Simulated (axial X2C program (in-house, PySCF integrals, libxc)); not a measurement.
# ClAl⁺: EOM-EA-CCSD levels

Wanted for ClAl⁺: EOM-EA-CCSD levels, at the two-component level.

Computed with an in-house X2C program for linear molecules on PySCF integrals. Level: two-component X2C with atomic mean-field terms, Cl dyall-av3z, Al dyall-av3z.

All values are calculated.

## (1) Input

task.json

```json
{
 "zs": [
  17,
  13
 ],
 "q": 1,
 "bas": [
  "dyall-av3z",
  "dyall-av3z"
 ],
 "r0": 2.25,
 "eom": "ea",
 "thr": -2.0,
 "nmax": 92,
 "grid": [
  1,
  0.96,
  1.045,
  0.92,
  1.09,
  1.15
 ]
}
```

Keys: zs atomic numbers; q charge; bas basis sets; r0 starting distance in Å; eom kind of EOM run; thr threshold in hartree for freezing inner shells (an s shell follows its p shell); nmax most natural virtual spinors; grid distances as factors.

On the command line:

```
python soeom.py task.json out
```

Nuclei are Gaussian, cores are contracted, and the Gaunt term is on.

## (2) EOM-EA-CCSD at 2.035 Å

Reference: the closed shell ClAl²⁺; 8 electrons correlated, 92 virtual spinors; roots sought by Ω: 1/2: 5, 3/2: 4, 5/2: 2, 7/2: 1.

Output:

```text
two-component X2C + atomic mean field  HF
basis functions 127  fitting functions 657  grid points 4355
iter        total energy     max residual
   1       -702.316655409     9.24e-02
   2       -702.330581361     5.01e-03
   3       -702.330980707     1.02e-03
   4       -702.331024701     5.65e-04
   5       -702.331034789     1.03e-04
   6       -702.331036156     5.26e-05
   7       -702.331036447     4.10e-05
   8       -702.331036715     2.10e-05
   9       -702.331036786     7.71e-06
  10       -702.331036798     2.31e-06
  11       -702.331036800     4.95e-07
converged
one-electron -1072.26943681  Coulomb 357.98937055  exact exchange -45.41570937  xc functional 0.00000000  nuclear repulsion 57.46838507  atomic mean-field constant -0.10364624
correlated 8  virtual 202  natural virtual 92  E(MP2) -0.222820035  MP2 remainder -0.013297365
iter   CCSD correlation   residual
   1     -0.219945686   1.08e-01
   2     -0.224993480   5.31e-02
   3     -0.227577579   2.17e-02
   4     -0.227631471   7.96e-03
   5     -0.227620099   2.76e-03
   6     -0.227629860   9.78e-04
   7     -0.227630588   4.34e-04
   8     -0.227632643   2.17e-04
   9     -0.227633246   1.33e-04
  10     -0.227632573   8.74e-05
  11     -0.227631756   6.52e-05
  12     -0.227631703   3.88e-05
  13     -0.227631629   1.63e-05
  14     -0.227631685   5.97e-06
  15     -0.227631715   2.66e-06
  16     -0.227631710   8.60e-07
(T) -0.011024941  T1 0.0287  D1 0.0391  max T2 0.094
EOM-EA-CCSD roots
2*Omega      energy/Eh   energy/eV  one-particle weight
    1      -0.62695554    -17.0603      0.965
    1      -0.45734796    -12.4451      0.948
    1      -0.39747507    -10.8158      0.008
    1      -0.37379389    -10.1714      0.403
    1      -0.33224226     -9.0408      0.606
    3      -0.45677178    -12.4294      0.946
    3      -0.40003712    -10.8856      0.006
    3      -0.29054192     -7.9060      0.000
    3      -0.27764307     -7.5551      0.000
    5      -0.27820331     -7.5703      0.000
    5      -0.26954583     -7.3347      0.000
    7      -0.27834308     -7.5741      0.000
```

T1 in the output is the amplitude norm over the root of the electron number; divide by √2 for the Lee–Taylor value.

| Ω | binding energy (eV) | above lowest (cm⁻¹) | spinor | weight |
| --- | --- | --- | --- | --- |
| 1/2 | 17.060 | 0 | 44% Al sσ, 33% Al pσ, 17% Cl pσ | 0.97 |
| 1/2 | 12.445 | 37220 | 76% Al pπ, 8% Cl dπ, 8% Al dπ | 0.95 |
| 3/2 | 12.429 | 37350 | 76% Al pπ, 8% Cl dπ, 8% Al dπ | 0.95 |
| 1/2 | 9.041 | 64680 | 43% Al dσ, 41% Al pσ, 8% Cl sσ | 0.61 |

It took 7.3 s on 1 thread of Arm Neoverse V2, shared host; peak memory 0.56 GiB.

## (3) EOM-EA-CCSD at 1.954 Å

| Ω | binding energy (eV) | above lowest (cm⁻¹) | spinor | weight |
| --- | --- | --- | --- | --- |
| 1/2 | 17.017 | 0 | 44% Al sσ, 34% Al pσ, 15% Cl pσ | 0.97 |
| 1/2 | 12.338 | 37740 | 73% Al pπ, 9% Cl dπ, 9% Al dπ | 0.96 |
| 3/2 | 12.322 | 37870 | 73% Al pπ, 9% Al dπ, 9% Cl dπ | 0.95 |
| 1/2 | 9.664 | 59310 | 43% Al dσ, 34% Al pσ, 10% Cl sσ | 0.62 |
| 5/2 | 6.735 | 82930 | 91% Al dδ, 8% Cl dδ | 0.63 |

Run time: 7.1 s. Hardware: 1 thread of Arm Neoverse V2, shared host; peak memory 0.56 GiB.

## (4) EOM-EA-CCSD at 2.127 Å

| Ω | binding energy (eV) | above lowest (cm⁻¹) | spinor | weight |
| --- | --- | --- | --- | --- |
| 1/2 | 17.077 | 0 | 43% Al sσ, 32% Al pσ, 20% Cl pσ | 0.96 |
| 1/2 | 12.544 | 36560 | 80% Al pπ, 7% Cl dπ, 6% Al dπ | 0.93 |
| 3/2 | 12.530 | 36670 | 79% Al pπ, 7% Cl dπ, 6% Al dπ | 0.93 |
| 1/2 | 9.276 | 62920 | 43% Al pσ, 39% Al dσ, 7% Cl sσ | 0.70 |

Wall time 7.6 s (1 thread of Arm Neoverse V2, shared host); peak memory 0.58 GiB.

## (5) EOM-EA-CCSD at 1.872 Å

| Ω | binding energy (eV) | above lowest (cm⁻¹) | spinor | weight |
| --- | --- | --- | --- | --- |
| 1/2 | 16.949 | 0 | 44% Al sσ, 35% Al pσ, 14% Cl pσ | 0.97 |
| 1/2 | 12.217 | 38170 | 70% Al pπ, 11% Al dπ, 10% Cl dπ | 0.96 |
| 3/2 | 12.200 | 38310 | 70% Al pπ, 11% Al dπ, 10% Cl dπ | 0.96 |
| 1/2 | 9.309 | 61620 | 47% Al dσ, 33% Al pσ, 10% Cl sσ | 0.83 |
| 5/2 | 6.757 | 82210 | 89% Al dδ, 10% Cl dδ | 0.96 |

Wall time 7.5 s (1 thread of Arm Neoverse V2, shared host); peak memory 0.58 GiB.

## (6) EOM-EA-CCSD at 2.218 Å

| Ω | binding energy (eV) | above lowest (cm⁻¹) | spinor | weight |
| --- | --- | --- | --- | --- |
| 1/2 | 17.061 | 0 | 41% Al sσ, 31% Al pσ, 23% Cl pσ | 0.96 |
| 1/2 | 12.620 | 35820 | 83% Al pπ, 6% Cl dπ | 0.89 |
| 3/2 | 12.608 | 35920 | 83% Al pπ, 6% Cl dπ | 0.87 |
| 1/2 | 9.465 | 61270 | 45% Al pσ, 34% Al dσ, 9% Cl pσ | 0.72 |

It took 7.5 s on 1 thread of Arm Neoverse V2, shared host; peak memory 0.58 GiB.

## (7) Summary of results

| quantity | value |
| --- | --- |
| lowest root at 2.035 Å | Ω = 1/2, 17.060 eV |
| next root led by one particle | Ω = 1/2, about 37220 cm⁻¹ higher |
| T1 of the reference | 0.020 |

What this shows: The added electron is bound by 17.06 eV in a spinor of 44% Al sσ, 33% Al pσ, 17% Cl pσ. Errors of 0.1 to 0.3 eV are usual at this size, and roots led by higher excitations are left out, so the list is incomplete, and low states of that kind can be missing.
